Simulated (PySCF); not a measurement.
Molecule: `C[C@H](F)[C@@H](C)F`, C4H8F2.

Atoms are numbered as in `[CH3:1][C@H:2]([F:3])[C@@H:4]([CH3:5])[F:6]`; H(Xn) means a hydrogen on atom n.

Geometry PBE0-D3(BJ)/def2-SVP throughout; GIAO in PySCF, gas phase, one conformer, non-relativistic; equivalent atoms averaged; basis pcSseg-1.

For orientation, BP86 gives these shifts δ (against TMS, CFCl3 at the same level): C2/C4 95.9, C1/C5 20.1, F3/F6 -231.0, H(C2)/H(C4) 4.13, H(C1)/H(C5) 1.40 ppm.

A run gave: C2/C4 91.3, C1/C5 19.6, F3/F6 -196.5, H(C2)/H(C4) 4.01, H(C1)/H(C5) 1.44 ppm (shifts δ (against TMS, CFCl3 at the same level)).

**Question.** Which functional was used in that run?
A. LC-wPBE
B. WP04
C. BLYP
D. PBE
E. PBE0

**Answer.** A. F3/F6 tells them apart best: LC-wPBE gives -196.5, PBE gives -228.9, WP04 gives -209.1, BLYP gives -226.4, PBE0 gives -213.6 ppm.

Cost: 5 timed runs behind this (inputs of 14 atoms) needed 9.2 to 17 s of wall time each (median 17 s), on one thread (processor not recorded).
